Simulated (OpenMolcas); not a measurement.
# [BF2]+ (SMILES F[B+]F), step by step, part 2 of 3

OpenMolcas 26.06. The steps go on from the part before.

## Step 5: An energy scan at SC-NEVPT2(2,2)/ANO-RCC-VDZP (DKH2, pt2 variant SC-NEVPT2) (run 4)

The input, step4.input:

```
>>> COPY $CurrDir/step2.RasOrb $Project.RasOrb
>>> ForEach K in (1, 2, 3, 4, 5, 6, 7, 8, 9)

&GATEWAY
 Coord
 $CurrDir/point$K.xyz
 Basis
 ANO-RCC-VDZP
 Group
 NoSym

&SEWARD

&RASSCF
 FileOrb
 $Project.RasOrb
 Spin
 1
 Nactel
 2 0 0
 Inactive
 10
 Ras2
 2
 OrbListing
 Nothing
 OrbAppear
 Compact

&CASPT2
 SC-NEVPT2
 Frozen
 3
>>> EndDo
```

The run is started by

```
$ export MOLCAS_MEM=1860
$ pymolcas step4.input > step4.log
```

The program printed:

```text
--- Start Module: gateway ---

                                              &GATEWAY

                       available to each process: 1.9 GB of memory, 1 thread

++    Symmetry information:
      ---------------------

                    Character Table for C1

                             E
                    a        1  x, y, xy, Rz, z, xz, Ry, yz, Rx, I
--

++    Basis set information:
      ----------------------

      Basis set label: F.ANO-RCC...3S2P1D.

      Electronic valence basis set:
      ------------------
      Associated Effective Charge   9.000000 au
      Associated Actual Charge      9.000000 au
      Nuclear Model: Point charge

      Shell  nPrim  nBasis  Cartesian Spherical Contaminant
         s      14       3        X
         p       9       2        X
         d       4       1                 X

      Basis set label: B.ANO-RCC...3S2P1D.

      Electronic valence basis set:
      ------------------
      Associated Effective Charge   5.000000 au
      Associated Actual Charge      5.000000 au
      Nuclear Model: Point charge

      Shell  nPrim  nBasis  Cartesian Spherical Contaminant
         s      14       3        X
         p       9       2        X
         d       5       1                 X

      Basis set label: F.ANO-RCC...3S2P1D.

      Electronic valence basis set:
      ------------------
      Associated Effective Charge   9.000000 au
      Associated Actual Charge      9.000000 au
      Nuclear Model: Point charge

      Shell  nPrim  nBasis  Cartesian Spherical Contaminant
         s      14       3        X
         p       9       2        X
         d       4       1                 X
--

++    Molecular structure info:
      -------------------------

                    ************************************************
                    **** Cartesian Coordinates / bohr, angstrom ****
                    ************************************************

     Center  Label                x              y              z                     x              y              z
        1      F1               0.560856       1.940089       0.523414              0.296792       1.026651       0.276979
        2      B2               0.000000       0.000000       0.000000              0.000000       0.000000       0.000000
        3      F3              -0.623080      -2.155270      -0.581469             -0.329720      -1.140520      -0.307700

                    ***************************************
                    *    InterNuclear Distances / bohr    *
                    ***************************************

               1 F1            2 B2            3 F3
    1 F1       0.000000
    2 B2       2.086257        0.000000
    3 F3       4.403912        2.317655        0.000000

                    *******************************************
                    *    InterNuclear Distances / angstrom    *
                    *******************************************

               1 F1            2 B2            3 F3
    1 F1       0.000000
    2 B2       1.104000        0.000000
    3 F3       2.330450        1.226450        0.000000

                    **************************************
                    *    Valence Bond Angles / degree    *
                    **************************************
                          Atom centers                 Phi
                      1 F1       2 B2       3 F3       180.00
--

            Nuclear Potential Energy             59.37864340 au

--- Stop Module: gateway /rc=_RC_ALL_IS_WELL_ ---

--- Start Module: seward ---

                                              &SEWARD

                       available to each process: 1.9 GB of memory, 1 thread

               SEWARD will generate:
                  Multipole Moment integrals up to order  2
                  Kinetic Energy integrals
                  Nuclear Attraction integrals (point charge)
                  One-Electron Hamiltonian integrals
                  Velocity integrals
                  Relativistic Douglas-Kroll-Hess integrals:
                    - Parametrization         : EXP
                    - DKH order of Hamiltonian: 2
                    - DKH order of Properties : 0
                         - multipole moment operators
                         - electric potential operators
                         - contact operators
                  Orbital angular momentum around ( -0.0241  -0.0834  -0.0225 )
                  Velocity quadrupole around ( -0.0241  -0.0834  -0.0225 )
                  Atomic mean-field integrals
                  Two-Electron Repulsion integrals

                   Integrals are discarded if absolute value <: 1.00E-14
                   Integral cutoff threshold is set to       <: 1.00E-16

            Nuclear Potential Energy             59.37864340 au

      Basis set specifications :
      Symmetry species         a
      Basis functions           42

--- Stop Module: seward /rc=_RC_ALL_IS_WELL_ ---
--- Module seward spent 1 second ---

--- Start Module: rasscf ---

                                              &RASSCF

                       available to each process: 1.9 GB of memory, 1 thread

      Header of the ONEINT file:
      --------------------------

      OrdInt status: non-squared

[... 77 lines left out ...]
                                         RASSCF iterations: Energy and convergence statistics
[... 22 lines left out ...]
      conf/sym  11     Coeff  Weight
[... 24 lines left out ...]
      Final state energy(ies):
[... 86 lines left out ...]
      Spin density orbitals for root   1 are written to the SPDORB.1 file
[... 92 lines left out ...]
      Reference energy:        -223.5574112046
[... 16 lines left out ...]
      Total energy:            -223.9717294743
[... 258 lines left out ...]
      Convergence after 13 iterations
[... 16 lines left out ...]
      Natural orbitals and occupation numbers for root  1
[... 23 lines left out ...]
::    RASSCF root number  1 Total energy:   -223.58473507
[... 94 lines left out ...]
 ###    WARNING: User changed nr of frozen orbitals.                         ###
[... 84 lines left out ...]
      Total energy:            -224.0042184898
[... 15 lines left out ...]
      Reference weight:           0.90869
[... 264 lines left out ...]
      Note: transformation to natural orbitals
[... 12 lines left out ...]
      *                                                    Final results                                                     *
[... 20 lines left out ...]
      Von Neumann Entropy (Root   1) =  0.07930
[... 139 lines left out ...]
      Imaginary shift                            0.00
[... 40 lines left out ...]
      Reference weight:           0.90454
[... 27 lines left out ...]
::    SC-NEVPT2 Root  1     Total energy:   -223.99257219
[... 253 lines left out ...]
      printout of CI-coefficients larger than  0.05 for root  1
[... 12 lines left out ...]
++    Final optimization conditions:
[... 46 lines left out ...]
      Dipole Moment (debye):
[... 128 lines left out ...]
 Compute H0 matrices for state    1
[... 29 lines left out ...]
  FINAL SC-NEVPT2 RESULT:
[... 178 lines left out ...]
      Nuclear repulsion energy =   47.07592420
[... 90 lines left out ...]
      energy=    -223.459794
[... 15 lines left out ...]
      RASSCF energy for state  1                   -223.45979399
[... 94 lines left out ...]
      Natural orbitals for root   1 are written to the RASORB.1 file
[... 91 lines left out ...]
  FINAL PC-NEVPT2 RESULT:
[... 15 lines left out ...]
      Reference energy:        -223.4597939946
[... 245 lines left out ...]
                                         RASSCF iterations: Energy and convergence statistics
[... 22 lines left out ...]
      conf/sym  11     Coeff  Weight
[... 24 lines left out ...]
      Final state energy(ies):
[... 85 lines left out ...]
      Spin density orbitals for root   1 are written to the SPDORB.1 file
[... 92 lines left out ...]
      Reference energy:        -223.4090837751
[... 16 lines left out ...]
      Total energy:            -223.7929944417
[... 252 lines left out ...]
      Convergence after  8 iterations
[... 16 lines left out ...]
      Natural orbitals and occupation numbers for root  1
[... 23 lines left out ...]
::    RASSCF root number  1 Total energy:   -223.38110386
[... 93 lines left out ...]
 ###    WARNING: User changed nr of frozen orbitals.                         ###
[... 84 lines left out ...]
      Total energy:            -223.7542741224
[... 15 lines left out ...]
      Reference weight:           0.91549
[... 258 lines left out ...]
      Note: transformation to natural orbitals
[... 12 lines left out ...]
      *                                                    Final results                                                     *
[... 20 lines left out ...]
      Von Neumann Entropy (Root   1) =  0.97336
[... 138 lines left out ...]
      Imaginary shift                            0.00
[... 40 lines left out ...]
      Reference weight:           0.91687
[... 27 lines left out ...]
::    SC-NEVPT2 Root  1     Total energy:   -223.73935756
[... 247 lines left out ...]
      printout of CI-coefficients larger than  0.05 for root  1
[... 12 lines left out ...]
++    Final optimization conditions:
[... 46 lines left out ...]
      Dipole Moment (debye):
[... 13 lines left out ...]
      LoProp population analysis for root number:  1
      -----------------------------------------------

++    LoProp analysis:
      ----------------

++    Static properties:
      ------------------

      LoProp Charges per center

                   F1       B2       F3
      Nuclear      9.0000   5.0000   9.0000
      Electronic  -9.0001  -3.8980  -9.1019

      Total       -0.0001   1.1020  -0.1019
--

      Natural Bond Order analysis for root number:  1

++    Natural Bond Order analysis
      ---------------------------
      Based on LoProp computed density
      -------------------------------------------------------------------------------------
      Atom A       Atom B       Bond Order
      -------------------------------------------------------------------------------------
      NBO located      1.000 non-bonded electrons on atom F1
      NBO located      1.000 non-bonded electrons on atom F1
      NBO located      0.995 non-bonded electrons on atom B2
      NBO located      0.999 non-bonded electrons on atom F3
      NBO located      0.996 non-bonded electrons on atom F3
      NBO located      0.979 non-bonded electrons on atom F3
      The remaining    5.490 electrons are to be considered as diffuse
--

--

      Average orbitals are written to the RASORB file
      Natural orbitals for root   1 are written to the RASORB.1 file
      Spin density orbitals for root   1 are written to the SPDORB.1 file

--- Stop Module: rasscf /rc=_RC_ALL_IS_WELL_ ---

--- Start Module: caspt2 ---

                                              &CASPT2

                       available to each process: 1.9 GB of memory, 1 thread

 ###############################################################################
 ###    WARNING: User changed nr of frozen orbitals.                         ###
 ###############################################################################

++    Wave function specifications:
      -----------------------------

      Number of closed shell electrons          14
      Number of electrons in active shells       2
      Max number of holes in RAS1 space          0
      Max number of electrons in RAS3 space      0
      Number of inactive orbitals                7
      Number of active orbitals                  2
      Number of secondary orbitals              30
      Spin quantum number                      0.0
      State symmetry                             1
      Number of CSFs                             3
      Number of CASSCF root(s) available         1
      NEVPT2 state passed to geometry opt.       1
      A file JOBMIX will be created
      This is a CASSCF or RASSCF reference function
--

++    Orbital specifications:
      -----------------------

      Symmetry species                           1
                                                 a
      Frozen orbitals                            3
      Inactive orbitals                          7
      Active orbitals                            2
      Secondary orbitals                        30
      Deleted orbitals                           0
      Number of basis functions                 42
--

++    NEVPT2 specifications:
      ----------------------

      Type of calculation                        SS-NEVPT2
      Internal contraction for energies          partially and strongly contracted
                                                 (PC-NEVPT2 and SC-NEVPT2)
      Denominator threshold for SC-NEVPT2        1.00E-09
      Fock operator                              state-specific
      0th-order Hamiltonian                      DYALL
      IPEA shift                                 0.00
      Real shift                                 0.00
      Imaginary shift                            0.00
      The input orbitals will be transformed to quasi-canonical
--

--------------------------------------------------------------------------------
 Estimated memory requirements:
  POLY3 :                   250070
  RHS:                      266065
  SIGMA :                   276040
  PRPCTL:                        0
 Available workspace:    232490058

++ NEVPT2 computation for group   1

********************************************************************************
 Multi-State initialization phase begins for group   1
--------------------------------------------------------------------------------
********************************************************************************
 Compute H0 matrices for state    1
--------------------------------------------------------------------------------
--------------------------------------------------------------------------------
 H0 matrices have been computed.

********************************************************************************
  NEVPT2 EQUATION SOLUTION
--------------------------------------------------------------------------------

  Total nr of NEVPT2 parameters:
   Before reduction:       41606
   After  reduction:       39102

 Variance of |WF0>:       1.8066916295
-----------------------------------------------------------------------------------------------------------------------------

  FINAL PC-NEVPT2 RESULT:

      Reference energy:        -223.3698418346
      E2 (Non-variational):      -0.3666730813
      E2 (Variational):          -0.3666730813
      Total energy:            -223.7365149159
      Residual norm:              0.0000000000
      Reference weight:           0.91709

      Contributions to the PC-NEVPT2 correlation energy
      Active & Virtual Only:         -0.0000164807
      One Inactive Excited:          -0.0512595677
      Two Inactive Excited:          -0.3153970329

  FINAL SC-NEVPT2 RESULT:

      Reference energy:        -223.3698418346
      E2 (Non-variational):      -0.3666623669
      E2 (Variational):          -0.3666623669
      Total energy:            -223.7365042015
      Residual norm:              0.0000000000
      Reference weight:           0.91711

      Contributions to the SC-NEVPT2 correlation energy
      Active & Virtual only:         -0.0000164835
      One Inactive Excited:          -0.0512489964
      Two Inactive Excited:          -0.3153968869

   (Skip denominator check etc. with SC-NEVPT2 wavefunction)

   (Skipping property calculation,
    use PROP keyword to activate)
--

  Total SC-NEVPT2 energies:
::    SC-NEVPT2 Root  1     Total energy:   -223.73650420

  A NEW JOBIPH FILE NAMED 'JOBMIX' IS PREPARED.
********************************************************************************
--- Stop Module: caspt2 /rc=_RC_ALL_IS_WELL_ ---

>>> END FOREACH

.##################.
.# Happy landing! #.
.##################.

    Timing: Wall=19.53 User=15.40 System=3.66
```

It took 20 s on 1 thread of Intel Xeon 6975P-C (Granite Rapids), shared host; peak memory 0.38 GiB.

The scan, from its lowest point:

```
B2–F1 (Å)  energy (kJ/mol)
    1.104             85.0
    1.226              0.0
    1.349             30.3
    1.533            165.0
    1.778            372.8
    2.085            554.3
    2.453            656.2
    2.943            695.1
    3.679            702.6
```

(Part 2 of 3 ends here.)
